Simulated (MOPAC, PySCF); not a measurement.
C₃H₇Cl, SMILES `CC(C)Cl`, neutral singlet in the gas phase. 

Cartesian coordinates (Å):
```xyz
11

C      1.2676     0.1910     0.1535
C     -0.0329    -0.5624     0.0044
C     -1.2090     0.3325    -0.3074
Cl    -0.3678    -1.4765     1.5228
H      1.4986     0.7108    -0.7808
H      2.0913    -0.4838     0.3872
H      1.1918     0.9335     0.9506
H      0.0649    -1.3362    -0.7588
H     -1.0308     0.8553    -1.2516
H     -1.3430     1.0783     0.4788
H     -2.1307    -0.2426    -0.3987
```
Charge 0, multiplicity 1.

All levels are single points at this geometry (PBE0-D3(BJ)/def2-TZVP); Pople sets use spherical d functions. Orbital energies aren't observables, and empty levels follow the basis.

HF/6-31G* in PySCF gives gap (eV) = 16.96.

Question: Estimate the gap (eV) from each of these levels: ωB97X-D3(BJ)/def2-TZVP in PySCF; B3LYP/3-21G in PySCF; B3LYP/6-31G* in PySCF; B3LYP/LANL2DZ in PySCF; M06-2X/6-31G* in PySCF; PBE/6-31G* in PySCF; SVWN5/6-31G* in PySCF; HF/3-21G in PySCF; AM1 in MOPAC; PM3 in MOPAC; PM6 in MOPAC; PM7 in MOPAC.

Answer: 
```
level                            gap (eV)
-------------------------------  --------
ωB97X-D3(BJ)/def2-TZVP in PySCF     13.69
B3LYP/3-21G in PySCF                 9.03
B3LYP/6-31G* in PySCF                8.86
B3LYP/LANL2DZ in PySCF               9.14
M06-2X/6-31G* in PySCF              11.76
PBE/6-31G* in PySCF                  6.81
SVWN5/6-31G* in PySCF                6.71
HF/3-21G in PySCF                   17.17
AM1 in MOPAC                        12.49
PM3 in MOPAC                        11.53
PM6 in MOPAC                        11.60
PM7 in MOPAC                        11.65
```
